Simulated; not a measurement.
Input file:

```yaml
crystal:
  periodic: [false, false, false]
  atoms:
    - {symbol: H, position_ang: [-1.980320, 0.000000, 0.000000]}
    - {symbol: H, position_ang: [-1.235320, 0.000000, 0.000000]}
    - {symbol: B, position_ang: [0.172680, 0.000000, 0.000000]}
    - {symbol: H, position_ang: [0.681753, 0.000000, 1.077008]}
    - {symbol: H, position_ang: [0.681753, 0.000000, -1.077008]}
basis:
  gaussian: {orbitals: "6-31G*"}
magnetization: {spin_polarized: false, initial_magnetization: 2}
correlation: {method: ccsd_t, electrons: valence}
output: {forces: true}
```

```sh
$ dft run in.yaml --threads 1 --pin off --events-out ev --progress --plain --max-ram 2393MiB
```

**Question.** One thing in this input was set wrong on purpose, beside settings that are merely unusual. What is the gravest fault, and what does the program do?

**Answer.** Multiplicity of wrong parity. How the run ends: refused.
```
Error: a molecule whose nuclei and cores have a total charge of 9 cannot have a net charge of 0 together with 2 unpaired electrons
```

Run time: the CCSD(T)/6-31G* run behind this (5 atoms in its input) lasted 0.03 s of wall time on one thread of Arm Neoverse N1. The host was shared, so the time is rough. The program was a development build.
